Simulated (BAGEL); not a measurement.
# C3H6N (SMILES [CH2]/C=N/C): UHF/cc-pVDZ (density fitting with qzvpp-jkfit)

Aim: the vertical ionisation energy of C3H6N at UHF/cc-pVDZ (density fitting with qzvpp-jkfit), from 2 runs. 

The results are computed with BAGEL 1.2.2.

2 further runs of the same task are left out: 1 that didn't finish, 1 set aside as unsound or not needed.

## (1) Starting point

The species is C3H6N (10 atoms), meant as a doublet with charge 0. As SMILES, `[CH2]/C=N/C`. The shape is that of a GFN2-xTB optimisation.

Bond lengths: C1–C2 1.373 Å, C2–N3 1.305 Å, N3–C4 1.412 Å, C1–H5 1.074 Å, C1–H6 1.075 Å, C2–H7 1.100 Å, C4–H8 1.094 Å, C4–H9 1.094 Å, C4–H10 1.101 Å. Some angles: C1–C2–N3 121.2°, C2–N3–C4 119.4°, C1–C2–H7 118.4°, N3–C2–H7 120.4°, C2–C1–H5 121.4°, C2–C1–H6 119.9°, N3–C4–H8 108.5°, N3–C4–H9 108.4°, N3–C4–H10 114.4°, H5–C1–H6 118.7°.

## (2) The energy at UHF/cc-pVDZ (density fitting with qzvpp-jkfit)

The input, input.json:

```json
{ "bagel": [

{
  "title": "molecule",
  "basis": "cc-pvdz.json",
  "df_basis": "qzvpp-jkfit",
  "angstrom": "true",
  "geometry": [
    { "atom": "C", "xyz": [   -1.004790,    1.363140,   -1.014210 ] },
    { "atom": "C", "xyz": [   -0.057200,    0.539370,   -0.459860 ] },
    { "atom": "N", "xyz": [   -0.384710,   -0.387050,    0.399080 ] },
    { "atom": "C", "xyz": [    0.622400,   -1.211690,    0.947350 ] },
    { "atom": "H", "xyz": [   -0.738400,    2.125980,   -1.722020 ] },
    { "atom": "H", "xyz": [   -2.038030,    1.250640,   -0.741450 ] },
    { "atom": "H", "xyz": [    0.993230,    0.676560,   -0.756310 ] },
    { "atom": "H", "xyz": [    0.374700,   -2.254230,    0.726340 ] },
    { "atom": "H", "xyz": [    0.595020,   -1.111890,    2.036790 ] },
    { "atom": "H", "xyz": [    1.637780,   -0.990850,    0.584290 ] }
  ]
},
{
  "title": "uhf",
  "nopen": 1
},
{
  "title": "print",
  "file": "orbitals.molden",
  "orbitals": "true"
}

]}
```

The basis set cc-pVDZ is read from a file made from the Basis Set Exchange's data (not shown).

Command:

```bash
$ BAGEL_NUM_THREADS=1 BAGEL input.json > input.out
```

What it wrote:

```text
* using 1 threads per process

  ===============================================================
  ===============================================================

  *** Geometry ***

  { "atom" : "C", "xyz" : [     -1.898778,      2.575961,     -1.916579 ] },
  { "atom" : "C", "xyz" : [     -0.108092,      1.019262,     -0.869009 ] },
  { "atom" : "N", "xyz" : [     -0.726997,     -0.731418,      0.754152 ] },
  { "atom" : "C", "xyz" : [      1.176166,     -2.289762,      1.790232 ] },
  { "atom" : "H", "xyz" : [     -1.395374,      4.017520,     -3.254146 ] },
  { "atom" : "H", "xyz" : [     -3.851319,      2.363367,     -1.401137 ] },
  { "atom" : "H", "xyz" : [      1.876933,      1.278513,     -1.429219 ] },
  { "atom" : "H", "xyz" : [      0.708080,     -4.259877,      1.372584 ] },
  { "atom" : "H", "xyz" : [      1.124425,     -2.101168,      3.848975 ] },
  { "atom" : "H", "xyz" : [      3.094956,     -1.872435,      1.104148 ] },

  Number of auxiliary basis functions:      410

  Since a DF basis is specified, we compute 2- and 3-index integrals:
    o Being stored without compression. Storage requirement is 0.024 GB

  Number of basis functions:       86
  Number of electrons      :       31

    * METHOD: MOLECULE                             0.15

  *** Open-shell HF ***

  === Nuclear Repulsion ===
   112.3829099546

      * DIIS with orbital gradients will be used.

  === UHF iteration (cc-pvdz.json) ===
      0       -171.33160748          0.02777690           0.06
      1       -171.46542845          0.01497914           0.07
      2       -171.49198182          0.00871102           0.07
      3       -171.50541439          0.00161569           0.07
      4       -171.50864752          0.00055215           0.07
      5       -171.51002223          0.00036249           0.06
      6       -171.51115741          0.00017450           0.06
      7       -171.51131531          0.00007991           0.06
      8       -171.51132385          0.00003564           0.06
      9       -171.51132688          0.00001482           0.06
     10       -171.51132772          0.00000589           0.06
     11       -171.51132785          0.00000258           0.07
     12       -171.51132790          0.00000058           0.06
     13       -171.51132790          0.00000026           0.06
     14       -171.51132790          0.00000012           0.06
     15       -171.51132790          0.00000007           0.06
     16       -171.51132790          0.00000002           0.06
     17       -171.51132790          0.00000001           0.06
     18       -171.51132790          0.00000001           0.06
    * SCF iteration converged.

    * S^2 (UHF) is 0.9552

    * Permanent dipole moment:
           (   -0.468433,    -0.108111,     0.171765) a.u.

    * METHOD: UHF                                  1.33

    * METHOD: PRINT                                0.01

  ===============================================================
```

Run time: 1.6 s. Hardware: 1 thread of Arm Neoverse V2, shared host; peak memory 0.1 GiB.

## (3) The singlet cation, same level

The input, job.json:

```json
{ "bagel": [

{
  "title": "molecule",
  "basis": "cc-pvdz.json",
  "df_basis": "qzvpp-jkfit",
  "angstrom": true,
  "geometry": [
    { "atom": "C", "xyz": [   -1.004790,    1.363140,   -1.014210 ] },
    { "atom": "C", "xyz": [   -0.057200,    0.539370,   -0.459860 ] },
    { "atom": "N", "xyz": [   -0.384710,   -0.387050,    0.399080 ] },
    { "atom": "C", "xyz": [    0.622400,   -1.211690,    0.947350 ] },
    { "atom": "H", "xyz": [   -0.738400,    2.125980,   -1.722020 ] },
    { "atom": "H", "xyz": [   -2.038030,    1.250640,   -0.741450 ] },
    { "atom": "H", "xyz": [    0.993230,    0.676560,   -0.756310 ] },
    { "atom": "H", "xyz": [    0.374700,   -2.254230,    0.726340 ] },
    { "atom": "H", "xyz": [    0.595020,   -1.111890,    2.036790 ] },
    { "atom": "H", "xyz": [    1.637780,   -0.990850,    0.584290 ] }
  ]
},
{ "title": "hf", "charge": 1 },
{ "title": "print", "file": "orbitals.molden", "orbitals": true }

]}
```

The basis set cc-pVDZ is read from a file made from the Basis Set Exchange's data (not shown).

Command:

```bash
$ BAGEL_NUM_THREADS=1 BAGEL job.json > job.out
```

What it wrote:

```text
* using 1 threads per process

  ===============================================================
  ===============================================================

  *** Geometry ***

  { "atom" : "C", "xyz" : [     -1.898778,      2.575961,     -1.916579 ] },
  { "atom" : "C", "xyz" : [     -0.108092,      1.019262,     -0.869009 ] },
  { "atom" : "N", "xyz" : [     -0.726997,     -0.731418,      0.754152 ] },
  { "atom" : "C", "xyz" : [      1.176166,     -2.289762,      1.790232 ] },
  { "atom" : "H", "xyz" : [     -1.395374,      4.017520,     -3.254146 ] },
  { "atom" : "H", "xyz" : [     -3.851319,      2.363367,     -1.401137 ] },
  { "atom" : "H", "xyz" : [      1.876933,      1.278513,     -1.429219 ] },
  { "atom" : "H", "xyz" : [      0.708080,     -4.259877,      1.372584 ] },
  { "atom" : "H", "xyz" : [      1.124425,     -2.101168,      3.848975 ] },
  { "atom" : "H", "xyz" : [      3.094956,     -1.872435,      1.104148 ] },

  Number of auxiliary basis functions:      410

  Since a DF basis is specified, we compute 2- and 3-index integrals:
    o Being stored without compression. Storage requirement is 0.024 GB

  Number of basis functions:       86
  Number of electrons      :       31

    * METHOD: MOLECULE                             0.15

  *** RHF ***

  === Nuclear Repulsion ===
   112.3829099546

      * DIIS with orbital gradients will be used.

  === RHF iteration (cc-pvdz.json) ===
      0       -171.08591945          0.01202115           0.03
      1       -171.18526150          0.00645561           0.03
      2       -171.20440250          0.00268570           0.03
      3       -171.20912025          0.00049340           0.03
      4       -171.20939137          0.00023605           0.03
      5       -171.20945553          0.00006161           0.03
      6       -171.20946077          0.00002189           0.03
      7       -171.20946132          0.00000994           0.03
      8       -171.20946147          0.00000330           0.03
      9       -171.20946149          0.00000101           0.03
     10       -171.20946149          0.00000043           0.03
     11       -171.20946149          0.00000017           0.03
     12       -171.20946149          0.00000006           0.03
     13       -171.20946149          0.00000003           0.03
     14       -171.20946149          0.00000001           0.03
     15       -171.20946149          0.00000001           0.03
    * SCF iteration converged.

    * Permanent dipole moment:
           (    0.152568,    -0.856260,     0.715864) a.u.

    * METHOD: HF                                   0.60

    * METHOD: PRINT                                0.01

  ===============================================================
```

Wall time 0.9 s (1 thread of Arm Neoverse V2, shared host); peak memory 0.1 GiB.

## (4) Outcome

Level: UHF/cc-pVDZ (density fitting with qzvpp-jkfit).

```
                                          quantity          value
                       doublet C3H6N: total energy  -171.51133 Eh
                      doublet C3H6N: dipole moment         1.30 D
                               doublet C3H6N: ⟨S²⟩          0.955
                      singlet cation: total energy  -171.20946 Eh
                       singlet cation: HOMO energy      -17.98 eV
                       singlet cation: LUMO energy       -6.43 eV
                     singlet cation: HOMO–LUMO gap       11.55 eV
vertical ionisation energy (to the singlet cation)       8.214 eV
```

What this shows: The vertical ionisation energy comes to 8.21 eV (189 kcal/mol). Only the singlet of the ionised species was computed; a triplet could lie lower. ⟨S²⟩ (doublet C3H6N) is 0.96 where a pure doublet has 0.75: the reference is spin-contaminated.
